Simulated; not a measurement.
# C3H6ClN: ladder of methods at one geometry

The task is a ladder of methods at one geometry, for C3H6ClN. SMILES: CC=C(N)Cl.

All numbers are computed with an electronic-structure code, driven from Python. The levels of theory stand in the script.

## 1. Starting point

Bond lengths: C1–C2 1.500 Å, C2–C3 1.318 Å, C3–N4 1.410 Å, C3–Cl5 1.732 Å, C1–H6 1.159 Å, C1–H7 1.062 Å, C1–H8 1.049 Å, C2–H9 1.126 Å, N4–H10 0.945 Å, N4–H11 1.042 Å. Angles (14 of 15 angles, heavy atoms first): C1–C2–C3 124.5°, C2–C3–N4 132.2°, C2–C3–Cl5 121.2°, N4–C3–Cl5 106.3°, C1–C2–H9 117.2°, C3–C2–H9 118.3°, C2–C1–H6 104.8°, C2–C1–H7 113.6°, C2–C1–H8 109.1°, C3–N4–H10 113.5°, C3–N4–H11 107.5°, H6–C1–H7 107.8°, H6–C1–H8 108.1°, H7–C1–H8 112.9°.

Input file c3h6cln.xyz:

```xyz
11

C    -1.24420   -0.81180    0.32400
C    -0.48180    0.46830    0.49460
C     0.63780    0.76050   -0.13720
N     1.45080    0.01700   -1.01710
Cl    1.48680    2.23750    0.17600
H    -2.30500   -0.48300   -0.00790
H    -0.84920   -1.44490   -0.43180
H    -1.32660   -1.28990    1.25450
H    -0.88830    1.21430    1.23410
H     2.36210    0.26580   -0.98910
H     1.22300   -0.99080   -0.87960
```

## 2. Script

methods.py

```python
"""C3H6ClN at several levels of theory."""

from pathlib import Path

import dft as az
import numpy as np


def main() -> None:
    mol = az.Crystal.molecule_from_extxyz("c3h6cln.xyz")

    calculation = mol.calculation().basis(gaussian="def2-SVP")

    print("functional    E (Ha)        dipole (D)   HOMO (eV)  LUMO (eV)")
    for name in ["blyp", "pbe0", "lc_wpbe", "cam_b3lyp", "r2scan0"]:
        summary = calculation.functional(name).forces().orbitals().run(threads=1, backend="cpu", runs_dir="runs").report
        lines = Path(summary["orbitals_path"]).read_text().splitlines()
        field_of = lambda key: [line.split("=")[1].strip() for line in lines if line.startswith(key)]
        orbitals = [(27.211386 * float(e), s, float(n)) for e, s, n in zip(field_of("Ene="), field_of("Spin="), field_of("Occup="))]
        homo = max(e for e, _, n in orbitals if n > 0.5)
        lumo = min(e for e, _, n in orbitals if n < 0.5)
        dipole = 4.803205 * np.linalg.norm(summary["charge_distribution"]["dipole_moment_e_ang"])
        print(f"{name:10s} {summary['free_energy_ev'] / 27.211386246:14.6f} {dipole:9.3f} {homo:11.3f} {lumo:10.3f}")


if __name__ == "__main__":
    main()
```

## 3. What the engine is handed

The package turns the script's settings into the engine's input (first run):

```yaml
crystal:
  periodic: [false, false, false]
  atoms:
    - { symbol: C, position_ang: [-1.2442, -0.8118, 0.324] }
    - { symbol: C, position_ang: [-0.4818, 0.4683, 0.4946] }
    - { symbol: C, position_ang: [0.6378, 0.7605, -0.1372] }
    - { symbol: "N", position_ang: [1.4508, 0.017, -1.0171] }
    - { symbol: Cl, position_ang: [1.4868, 2.2375, 0.176] }
    - { symbol: H, position_ang: [-2.305, -0.483, -0.0079] }
    - { symbol: H, position_ang: [-0.8492, -1.4449, -0.4318] }
    - { symbol: H, position_ang: [-1.3266, -1.2899, 1.2545] }
    - { symbol: H, position_ang: [-0.8883, 1.2143, 1.2341] }
    - { symbol: H, position_ang: [2.3621, 0.2658, -0.9891] }
    - { symbol: H, position_ang: [1.223, -0.9908, -0.8796] }
basis:
  gaussian:
    orbitals: def2-SVP
hamiltonian:
  xc: blyp
output:
  orbitals: {}
  forces: true
```

## 4. The run

The run is started by

```sh
> python methods.py
```

What it wrote:

```text
functional    E (Ha)        dipole (D)   HOMO (eV)  LUMO (eV)
blyp          -632.479224     1.946      -4.584      0.278
pbe0          -632.219133     2.086      -6.041      1.070
lc_wpbe       -632.339317     2.111      -8.717      3.370
cam_b3lyp     -632.487800     2.018      -7.300      2.173
r2scan0       -632.418590     2.160      -6.223      1.225
```

Wall time 23 s (1 thread of Arm Neoverse V2, shared host); peak memory 0.31 GiB.

## 5. What changed from run to run

The engine's inputs for some of the other runs:

Run 3, against run 1:

```diff
@@ -19 +19 @@
-  xc: blyp
+  xc: lc_wpbe
```

Run 4, against run 1:

```diff
@@ -19 +19 @@
-  xc: blyp
+  xc: cam_b3lyp
```

Run 5, against run 1:

```diff
@@ -19 +19 @@
-  xc: blyp
+  xc: r2scan0
```

## 6. The runs side by side

The 5 runs, in the order started:

```
run  functional  energy (eV)  SCF cycles  CPU time (s)
  1        blyp  -17210.6365          19           3.1
  2        pbe0  -17203.5590          18           4.2
  3     lc_wpbe  -17206.8294          17           3.7
  4   cam_b3lyp  -17210.8698          18           4.4
  5     r2scan0  -17208.9865          18           6.8
```

Totals under unlike functionals or potentials can't be compared directly.

The fields below are those of run 1.

## 7. The molecule's orbitals and density

The fields below are evaluated on a grid from the run's orbitals.

Frontier orbitals at BLYP/def2-SVP, with the share of their density that lies nearest to each atom:

```
orbital  energy (eV)                     lies on
 HOMO-1        -6.53           Cl5 56 %; N4 30 %
   HOMO        -4.58   C2 35 %; N4 24 %; C3 16 %
   LUMO         0.28  C3 25 %; C2 19 %; H11 15 %
```

ELF in a plane through or near 9 of the atoms.

Ten even steps from ' ' (0.00) to '@' (1.00):
```
                                                        
                                                        
              ..::--..                                  
          ..::==****++--    --**##++..                  
        ..==**%%%%@@%%++    %%@@@@@@**                  
      ::--**##----++%%++  ::@@@@@@@@**                  
      --++%%%%::**..**--  ::@@@@@@@@::                  
      --**%%@@==--++%%++++++==++##++                    
      ::==######**##++..++%%**++++**::::::..            
            ..  ..==----==%%==++@@##==**++::..          
          ==**%%##**%%##--::::++++--==**++::..          
        ==%%@@@@@@::++**::  ..==%%##++==--..            
        --%%@@@@%%++%%@@##::..##@@@@@@==..              
          --====--**@@@@@@++  ##@@@@@@==..              
                  ==@@@@@@--  --@@@@%%--                
                  ..**##++..    ++**==..                
                                                        
                                                        
                                                        
                                                        
```
The map spans 10.1 Å across and 8.8 Å up, centred on the molecule. Atoms in the plane (x, y in Å): C1 (1.5, -0.3), C2 (0.4, 0.7), C3 (-0.9, 0.4), N4 (-1.6, -0.8), Cl5 (-2.1, 1.7), H7 (1.2, -1.3), H9 (0.7, 1.8), H10 (-2.5, -0.8), H11 (-0.9, -1.5).

log10 of the density (e/Å³) in the same plane.

Values, 10 rows by 14 columns:
```
-4.0 -4.0 -4.0 -4.0 -4.0 -4.0 -4.0 -4.0 -4.0 -4.0 -4.0 -4.0 -4.0 -4.0
-4.0 -4.0 -3.1 -2.2 -1.8 -2.2 -2.9 -2.8 -2.8 -3.2 -4.0 -4.0 -4.0 -4.0
-4.0 -3.0 -1.6 -0.6  0.0 -0.6 -1.5 -1.1 -1.0 -1.8 -3.0 -4.0 -4.0 -4.0
-4.0 -2.5 -1.1  0.1  2.1  0.0 -0.7  0.0  0.0 -1.2 -2.3 -3.0 -3.9 -4.0
-4.0 -2.9 -1.5 -0.6 -0.2  0.2  0.3  1.4  0.1 -0.6 -1.1 -2.0 -3.0 -4.0
-4.0 -3.4 -2.0 -0.7  0.0  0.3 -0.3 -0.5  0.1  1.1 -0.3 -1.6 -2.7 -4.0
-4.0 -3.4 -2.0 -0.7  0.1  0.4 -0.4 -1.1  0.0 -0.1 -1.1 -2.1 -3.2 -4.0
-4.0 -4.0 -3.1 -2.1 -1.4 -0.7 -1.0 -1.7 -1.2 -1.3 -2.1 -3.0 -4.0 -4.0
-4.0 -4.0 -4.0 -3.9 -3.2 -2.7 -2.8 -3.1 -3.0 -3.1 -3.6 -4.0 -4.0 -4.0
-4.0 -4.0 -4.0 -4.0 -4.0 -4.0 -4.0 -4.0 -4.0 -4.0 -4.0 -4.0 -4.0 -4.0
```
The map spans 10.1 Å across and 8.8 Å up, centred on the molecule. Atoms in the plane (x, y in Å): C1 (1.5, -0.3), C2 (0.4, 0.7), C3 (-0.9, 0.4), N4 (-1.6, -0.8), Cl5 (-2.1, 1.7), H7 (1.2, -1.3), H9 (0.7, 1.8), H10 (-2.5, -0.8), H11 (-0.9, -1.5).

On the surface of density 0.002 e/bohr³ the electrostatic potential runs from -1.10 V near N4 to 1.61 V near H11.

## 8. Outcome

```
                                       quantity    value
                                  runs compared        5
HOMO-LUMO gap of the mean field (BLYP/def2-SVP)  4.86 eV
```

In words: All 5 runs converged (17 to 19 cycles). Caveats:
- The geometry is a force-field or estimated start, not a minimum of this method, and the basis set is short of its limit. A lower total doesn't mark the better method: functionals have no common bound, and MP2 and coupled cluster aren't variational.
- Levels such as HOMO and LUMO are orbital energies: with these approximate functionals they aren't the ionisation energy and electron affinity, and their gap isn't the fundamental gap.
